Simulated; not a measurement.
# Volume per atom of chalcopyrite AgGaSe2 at several levels of theory

No measured value is used here.

Q: Put these levels in order of the volume per atom that they give for chalcopyrite AgGaSe2, smallest first: BLYP, RPBE, r²SCAN+rVV10.

A: r²SCAN+rVV10 (24.47 Å³/atom), RPBE (26.87 Å³/atom), BLYP (27.50 Å³/atom)

All three levels keep the chalcopyrite structure. RPBE and BLYP typically give too large cells for such semiconductors. Cutoffs differ between the levels. The program's density-functional and Hartree–Fock values are scalar-relativistic unless marked +SOC, with PAW data made under PBE.
